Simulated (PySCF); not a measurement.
A species of formula C3H7NO2 has this rotational fingerprint, computed with PySCF 2.14.0, PBE0-D3(BJ)/def2-SVP geometry optimisation, gas phase:

- Rotational constants: A = 6651, B = 2427, C = 2276 MHz
- Dipole components: |μa| = 2.87 D, |μb| = 1.85 D, |μc| = 0.99 D
- Inertial defect: -62.21 u·Å²
- κ: -0.93

**Question.** Which candidate fits, each taken in the one conformer that was computed?
A. `[CH3:1][CH:2]([CH3:3])[N+:4](=[O:5])[O-:6]` with C1–C2–N4–O5 -119°
B. `[CH3:1][O:2][CH2:3][C:4]([NH2:5])=[O:6]` with C1–O2–C3–C4 180°, O2–C3–C4–N5 -1°, C3–C4–N5–H 180° and 0° (2-methoxyacetamide)
C. `[CH3:1][CH2:2][CH2:3][N+:4](=[O:5])[O-:6]` with C1–C2–C3–N4 64°, C2–C3–N4–O5 34°

**Answer.** C. It is CCC[N+](=O)[O-], a near-prolate asymmetric top, point group C1. The candidates at the same level (rigid rotor, commonest isotopes):

```json
{"SMILES": "COCC(N)=O", "A (MHz)": "9184", "B (MHz)": "2081", "C (MHz)": "1734", "μa (D)": "3.16", "μb (D)": "1.82", "μc (D)": "0.03", "Δ (u·Å²)": "-6.43", "point group": "–", "rotor": "near-prolate asymmetric top"}
{"SMILES": "CC(C)[N+](=O)[O-]", "A (MHz)": "5192", "B (MHz)": "2934", "C (MHz)": "2735", "μa (D)": "3.56", "μb (D)": "0.06", "μc (D)": "0.92", "Δ (u·Å²)": "-84.84", "point group": "Cs", "rotor": "asymmetric top"}
{"SMILES": "CCC[N+](=O)[O-]", "A (MHz)": "6651", "B (MHz)": "2427", "C (MHz)": "2276", "μa (D)": "2.87", "μb (D)": "1.85", "μc (D)": "0.99", "Δ (u·Å²)": "-62.21", "point group": "C1", "rotor": "near-prolate asymmetric top"}
```

`COCC(N)=O` has A 38 % too high; `CC(C)[N+](=O)[O-]` has A 22 % too low. No structure here is proved a minimum.

Run times: 3 timed runs behind this (PBE0-D3(BJ)/def2-SVP geometry optimisation; inputs of 13 atoms) needed 22 to 71 s of wall time each, on one thread of AMD EPYC 7B13 or Intel Xeon Platinum 8259CL (where recorded). Some hosts were shared with other jobs, which can slow a run.
